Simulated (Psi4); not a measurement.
**B2PLYP/aug-cc-pVDZ (density fitting for correlation) run of SiH2O2 (SMILES O[Si]O)**

What is the vertical ionisation energy of SiH2O2 at B2PLYP/aug-cc-pVDZ (density fitting for correlation)? 

The results are computed with Psi4 1.11.

**1. The system as given**

SiH2O2: 5 atoms, total charge 0, spin state singlet. SMILES: `O[Si]O`. The coordinates come from a PBE0-D4/def2-TZVP relaxation. This is one conformer, not always the lowest.

Bond lengths: O1–Si2 1.642 Å, Si2–O3 1.663 Å, O1–H4 0.964 Å, O3–H5 0.960 Å. Angles: O1–Si2–O3 99.4°, Si2–O1–H4 117.5°, Si2–O3–H5 116.1°.

**2. The energy at B2PLYP/aug-cc-pVDZ (density fitting for correlation)**

job.dat reads:

```
memory 2200 mb

molecule molecule1 {
  0 1
  O     -1.443200    -0.105600    -0.275000
  Si    -0.212000    -0.791300     0.567700
  O      1.036000     0.187500     0.068600
  H     -1.231900     0.648900    -0.836100
  H      1.901100    -0.013100     0.433400
  symmetry c1
  no_reorient
  no_com
}

set {
  puream               true
  e_convergence        1e-09
  d_convergence        1e-08
  scf_type             pk
  dft_radial_points    99
  dft_spherical_points 590
  num_frozen_docc      7
}

energy_value, wavefunction = energy("b2plyp/aug-cc-pVDZ", return_wfn=True)
```

Launch:

```
$ psi4 -i job.dat -o job.out -n 1
```

job.out:

```text
[...]
  Running in c1 symmetry.
[...]
  Nuclear repulsion =  103.646253627355790
[...]
  Multiplicity = 1
[...]
  Nalpha       = 16
  Nbeta        = 16
[...]
    Number of basis functions: 91
[...]
   @RKS iter   1:  -440.56916399223024   -5.30377e-01   8.96338e-03 DIIS/ADIIS
[...]
   @RKS iter  11:  -440.82410643693959   -3.12639e-12   2.68181e-09 DIIS
[...]
    Orbital Energies [Eh]
    ---------------------
    Doubly Occupied:
       1A    -67.295408     2A    -19.760819     3A    -19.753879
       4A     -5.676350     5A     -3.929714     6A     -3.928885
       7A     -3.925612     8A     -1.175920     9A     -1.146190
      10A     -0.655495    11A     -0.609063    12A     -0.489564
      13A     -0.454402    14A     -0.451353    15A     -0.411274
      16A     -0.300352
[...]
  @RKS Final Energy:  -440.82410643693959
   => Energetics <=
    Nuclear Repulsion Energy =            103.6462536273557902
    One-Electron Energy =                -815.6936738314090007
    Two-Electron Energy =                 289.8040709821240171
    DFT Exchange-Correlation Energy =     -18.5807572150103795
    Empirical Dispersion Energy =           0.0000000000000000
    VV10 Nonlocal Energy =                  0.0000000000000000
    Total Energy =                       -440.8241064369395872
[...]
 Multipole Moments:
 ------------------------------------------------------------------------------------
     Multipole            Electronic (a.u.)      Nuclear  (a.u.)        Total (a.u.)
 ------------------------------------------------------------------------------------
 L = 1.  Multiply by 2.5417464519 to convert [e a0] to [Debye]
 Dipole X            :         11.1688570          -10.5000742            0.6687828
 Dipole Y            :         18.7166336          -18.4951275            0.2215061
 Dipole Z            :        -11.1607090           11.1378568           -0.0228522
 Magnitude           :                                                    0.7048813
[...]
```

Run time: 13 s. Hardware: 1 thread of AMD EPYC 7R43 (Zen 3), shared host; peak memory 1.1 GiB.

**3. The doublet cation, same level**

h2o2si.py reads:

```python
import psi4

psi4.set_memory('2200 MB')
psi4.set_num_threads(1)
psi4.core.set_output_file('output.dat', False)

geom = psi4.geometry("""
1 2
O     -1.443200    -0.105600    -0.275000
Si    -0.212000    -0.791300     0.567700
O      1.036000     0.187500     0.068600
H     -1.231900     0.648900    -0.836100
H      1.901100    -0.013100     0.433400
symmetry c1
no_reorient
no_com
""")

options = {'reference': 'uks', 'puream': True, 'e_convergence': 1e-09, 'd_convergence': 1e-08, 'scf_type': 'pk', 'dft_radial_points': 99, 'dft_spherical_points': 590, 'num_frozen_docc': 7, 'maxiter': 100}
psi4.set_options(options)

result, w = psi4.energy('b2plyp/aug-cc-pVDZ', return_wfn=True)
print(f'b2plyp/aug-cc-pVDZ energy: {result:.10f} Eh')
```

Launch:

```
$ python h2o2si.py
```

output.dat:

```text
[...]
  Running in c1 symmetry.
[...]
  Nuclear repulsion =  103.646253627355790
[...]
  Multiplicity = 2
[...]
  Nalpha       = 16
  Nbeta        = 15
[...]
    Number of basis functions: 91
[...]
   @UKS iter   1:  -440.22538978765203   -1.86603e-01   8.58261e-03 DIIS/ADIIS
[...]
   @UKS iter  14:  -440.47888430533419   -1.26192e-11   9.11457e-09 DIIS
[...]
   @S^2 Observed:                7.568104513E-01
[...]
    Orbital Energies [Eh]
    ---------------------
    Alpha Occupied:
       1A    -67.646042     2A    -20.039014     3A    -20.005955
       4A     -6.020505     5A     -4.274926     6A     -4.273830
       7A     -4.270429     8A     -1.440220     9A     -1.398578
      10A     -0.920431    11A     -0.863672    12A     -0.767611
      13A     -0.708446    14A     -0.692475    15A     -0.655882
      16A     -0.637437
    Alpha Virtual:
      17A     -0.276358    18A     -0.193119    19A     -0.153530
      20A     -0.119814    21A     -0.090299    22A     -0.087328
      23A     -0.084908    24A     -0.053170    25A     -0.030627
[...]
  @UKS Final Energy:  -440.47888430533419
   => Energetics <=
    Nuclear Repulsion Energy =            103.6462536273557902
    One-Electron Energy =                -806.6139471327796855
    Two-Electron Energy =                 280.9207071488458496
    DFT Exchange-Correlation Energy =     -18.4318979487561627
    Empirical Dispersion Energy =           0.0000000000000000
    VV10 Nonlocal Energy =                  0.0000000000000000
    Total Energy =                       -440.4788843053341907
[...]
 Multipole Moments:
 ------------------------------------------------------------------------------------
     Multipole            Electronic (a.u.)      Nuclear  (a.u.)        Total (a.u.)
 ------------------------------------------------------------------------------------
 L = 1.  Multiply by 2.5417464519 to convert [e a0] to [Debye]
 Dipole X            :         10.9392469          -10.5000742            0.4391727
 Dipole Y            :         17.2030724          -18.4951275           -1.2920551
 Dipole Z            :        -10.0331173           11.1378568            1.1047395
 Magnitude           :                                                    1.7557701
[...]
```

On the terminal:

```text
b2plyp/aug-cc-pVDZ energy: -440.6354385136 Eh
```

It took 23 s on 1 thread of AMD EPYC 7R43 (Zen 3), shared host; peak memory 1.1 GiB.

**4. Summary of results**

At B2PLYP/aug-cc-pVDZ (density fitting for correlation), 7 core orbitals frozen:

| quantity | value |
| --- | --- |
| singlet SiH2O2: total energy | -440.98737 Eh |
| singlet SiH2O2: HOMO energy (SCF part's orbitals) | -8.17 eV |
| singlet SiH2O2: LUMO energy (SCF part's orbitals) | -0.20 eV |
| singlet SiH2O2: HOMO–LUMO gap (SCF part's orbitals) | 7.97 eV |
| doublet cation: total energy | -440.63544 Eh |
| doublet cation: HOMO energy (SCF part's orbitals) (highest over α and β) | -17.35 eV |
| doublet cation: LUMO energy (SCF part's orbitals) (lowest over α and β) | -10.63 eV |
| doublet cation: ⟨S²⟩ | 0.757 |
| vertical ionisation energy (to the doublet cation) | 9.576 eV |

In words: The vertical ionisation energy comes to 9.58 eV (924 kJ/mol). The negative HOMO energy of the first species, 8.17 eV, lies 1.40 eV below that difference.
